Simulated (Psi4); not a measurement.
# revPBE/cc-pVTZ run of SiHCl (SMILES [SiH]Cl)

What is the energy change on altering one bond length of SiHCl at revPBE/cc-pVTZ? 

The calculation is run with Psi4 1.11.

5 further runs of the same task are left out: 3 that didn't finish, 2 set aside as unsound or not needed.

**1. The system as given**

The species is SiHCl (3 atoms), meant as a singlet with charge 0. As SMILES, `[SiH]Cl`. The shape is that of a PBE0-D4/def2-TZVP optimisation.

Bond lengths: Si1–Cl2 2.077 Å, Si1–H3 1.529 Å. Angles: Cl2–Si1–H3 94.7°.

**2. Energy and gradient at revPBE/cc-pVTZ**

Input file job.inp:

```
memory 2200 MB

molecule {
  0 1
  Si    -0.548300     0.570970    -0.233910
  Cl     1.275420     0.352820     0.736230
  H     -0.727130    -0.923790    -0.502320
  units angstrom
  symmetry c1
}

set {
  basis cc-pVTZ
  puream true
  e_convergence 1e-09
  d_convergence 1e-08
  scf_type pk
  dft_radial_points 99
  dft_spherical_points 590
}

gradient("revpbe")
print_variables()
```

The run is started by

```console
psi4 job.inp job.out -n 1
```

job.out:

```text
[...]
  Running in c1 symmetry.
[...]
  Nuclear repulsion =   68.835515998020284
[...]
  Multiplicity = 1
[...]
  Nalpha       = 16
  Nbeta        = 16
[...]
    Number of basis functions: 82
[...]
   @RKS iter   1:  -750.11537017053843   -1.98480e-01   4.26028e-03 ADIIS/DIIS
[...]
   @RKS iter  11:  -750.16898096045611   -2.72848e-12   4.06314e-09 DIIS
[...]
    Orbital Energies [Eh]
    ---------------------
    Doubly Occupied:
       1A   -100.719846     2A    -65.494230     3A     -9.192778
       4A     -7.008156     5A     -7.005652     6A     -7.002004
       7A     -5.105999     8A     -3.517543     9A     -3.511634
      10A     -3.505640    11A     -0.759967    12A     -0.461519
      13A     -0.341972    14A     -0.315154    15A     -0.302460
      16A     -0.215617
[...]
  @RKS Final Energy:  -750.16898096045611
   => Energetics <=
    Nuclear Repulsion Energy =             68.8355159980202842
    One-Electron Energy =               -1173.9736522840964881
    Two-Electron Energy =                 404.2841406292343436
    DFT Exchange-Correlation Energy =     -49.3149853036143284
    Empirical Dispersion Energy =           0.0000000000000000
    VV10 Nonlocal Energy =                  0.0000000000000000
    Total Energy =                       -750.1689809604561106
[...]
 Multipole Moments:
 ------------------------------------------------------------------------------------
     Multipole            Electronic (a.u.)      Nuclear  (a.u.)        Total (a.u.)
 ------------------------------------------------------------------------------------
 L = 1.  Multiply by 2.5417464519 to convert [e a0] to [Debye]
 Dipole X            :          1.8964487           -2.2079082           -0.3114595
 Dipole Y            :          1.1428308           -1.2013293           -0.0584984
 Dipole Z            :         -0.0000000           -0.0000000           -0.0000000
 Magnitude           :                                                    0.3169055
[...]
  -Total Gradient:
     Atom            X                  Y                   Z
    ------   -----------------  -----------------  -----------------
       1        0.009723343050    -0.006393582261    -0.000000000000
       2       -0.011136326425     0.000911567625     0.000000000000
       3        0.001414652213     0.005482311123     0.000000000000
[...]
```

Wall time 64 s (1 thread of Intel Xeon at 2.50GHz (Skylake/Cascade Lake), shared host); peak memory 0.87 GiB.

**3. The distorted shape**

Input file clhsi.py:

```python
import psi4

psi4.set_memory(2200000000)
psi4.set_num_threads(1)
psi4.core.set_output_file('output.dat', False)

m = psi4.geometry("""
0 1
Si    -2.06995875     1.20264060    -0.99197393
Cl     2.41019449     0.66673317     1.39127306
H     -2.40789848    -1.62204642    -1.49919532
units au
symmetry c1
no_reorient
no_com
""")

options = {'basis': 'cc-pVTZ', 'puream': True, 'e_convergence': 1e-09, 'd_convergence': 1e-08, 'scf_type': 'pk', 'dft_radial_points': 99, 'dft_spherical_points': 590}
psi4.set_options(options)

e, wfn = psi4.gradient('revpbe', return_wfn=True)
print('gradient / Eh bohr^-1')
print(e.np.round(6))
print(f'energy = {wfn.energy():.10f} Eh')
for k, v in sorted(psi4.core.scalar_variables().items()):
    print(f'{k:45s} {v:18.10f}')
```

The run is started by

```console
python clhsi.py
```

output.dat:

```text
[...]
  Running in c1 symmetry.
[...]
  Nuclear repulsion =   54.287710223462732
[...]
  Multiplicity = 1
[...]
  Nalpha       = 16
  Nbeta        = 16
[...]
    Number of basis functions: 82
[...]
   @RKS iter   1:  -750.04313628106922   -3.90243e-01   4.90452e-03 ADIIS/DIIS
[...]
   @RKS iter  13:  -750.12726484075995   -1.02318e-12   1.95200e-09 DIIS
[...]
    Orbital Energies [Eh]
    ---------------------
    Doubly Occupied:
       1A   -100.680614     2A    -65.546360     3A     -9.150060
       4A     -6.967127     5A     -6.962057     6A     -6.959588
       7A     -5.153249     8A     -3.564938     9A     -3.560325
      10A     -3.552459    11A     -0.686451    12A     -0.473891
      13A     -0.301640    14A     -0.264818    15A     -0.253881
      16A     -0.238924
[...]
  @RKS Final Energy:  -750.12726484075995
   => Energetics <=
    Nuclear Repulsion Energy =             54.2877102234627316
    One-Electron Energy =               -1145.1470056451003074
    Two-Electron Energy =                 389.9454201714995634
    DFT Exchange-Correlation Energy =     -49.2133895906219152
    Empirical Dispersion Energy =           0.0000000000000000
    VV10 Nonlocal Energy =                  0.0000000000000000
    Total Energy =                       -750.1272648407599490
[...]
 Multipole Moments:
 ------------------------------------------------------------------------------------
     Multipole            Electronic (a.u.)      Nuclear  (a.u.)        Total (a.u.)
 ------------------------------------------------------------------------------------
 L = 1.  Multiply by 2.5417464519 to convert [e a0] to [Debye]
 Dipole X            :        -10.9619653            9.5859853           -1.3759800
 Dipole Y            :        -26.5040543           26.5493859            0.0453316
 Dipole Z            :         -9.0104035            8.2648117           -0.7455918
 Magnitude           :                                                    1.5656574
[...]
  -Total Gradient:
     Atom            X                  Y                   Z
    ------   -----------------  -----------------  -----------------
       1       -0.042074650667    -0.001479092387    -0.023126138542
       2        0.044240296356    -0.003548186859     0.023733209434
       3       -0.002164752444     0.005027105807    -0.000606603336
[...]
```

On the terminal:

```text
gradient / Eh bohr^-1
[[-0.042075 -0.001479 -0.023126]
 [ 0.04424  -0.003548  0.023733]
 [-0.002165  0.005027 -0.000607]]
energy = -750.1272648408 Eh
CURRENT ENERGY                                   -750.1272648408
CURRENT REFERENCE ENERGY                         -750.1272648408
DD SOLVATION ENERGY                                 0.0000000000
DFT FUNCTIONAL TOTAL ENERGY                      -750.1272648408
DFT TOTAL ENERGY                                 -750.1272648408
DFT VV10 ENERGY                                     0.0000000000
DFT XC ENERGY                                     -49.2133895906
GRID ELECTRONS ALPHA                               16.0000000011
GRID ELECTRONS BETA                                16.0000000011
GRID ELECTRONS TOTAL                               32.0000000022
NUCLEAR REPULSION ENERGY                           54.2877102235
ONE-ELECTRON ENERGY                             -1145.1470056451
PCM POLARIZATION ENERGY                             0.0000000000
PE ENERGY                                           0.0000000000
SCF ITERATION ENERGY                             -750.1272648408
SCF ITERATIONS                                     13.0000000000
SCF TOTAL ENERGY                                 -750.1272648408
TWO-ELECTRON ENERGY                               389.9454201715
XC GRID RADIAL POINTS                              99.0000000000
XC GRID SPHERICAL POINTS                          590.0000000000
XC GRID TOTAL POINTS                           165549.0000000000
```

Wall time 70 s (1 thread of Intel Xeon at 2.50GHz (Skylake/Cascade Lake), shared host); peak memory 0.85 GiB.

**4. What came out**

Level: revPBE/cc-pVTZ.

| quantity | value |
| --- | --- |
| first shape: total energy | -750.16898 Eh |
| first shape: dipole moment | 0.81 D |
| first shape: HOMO energy | -5.87 eV |
| first shape: LUMO energy | -3.74 eV |
| first shape: HOMO–LUMO gap | 2.12 eV |
| first shape: largest force on an atom | 0.598 eV/Å |
| distorted shape: total energy | -750.12726 Eh |
| distorted shape: dipole moment | 3.98 D |
| distorted shape: HOMO energy | -6.50 eV |
| distorted shape: LUMO energy | -4.74 eV |
| distorted shape: HOMO–LUMO gap | 1.76 eV |
| distorted shape: largest force on an atom | 2.588 eV/Å |
| energy change with the Si1–Cl2 bond stretched from 2.077 to 2.700 Å | 1.135 eV |

In words: With the Si1–Cl2 bond stretched from 2.077 to 2.700 Å the energy rises by 1.14 eV (110 kJ/mol). The first shape isn't relaxed at this level, so the change isn't measured from a minimum. The largest force (first shape) is 0.60 eV/Å: the shape isn't a stationary point for this species at this level.
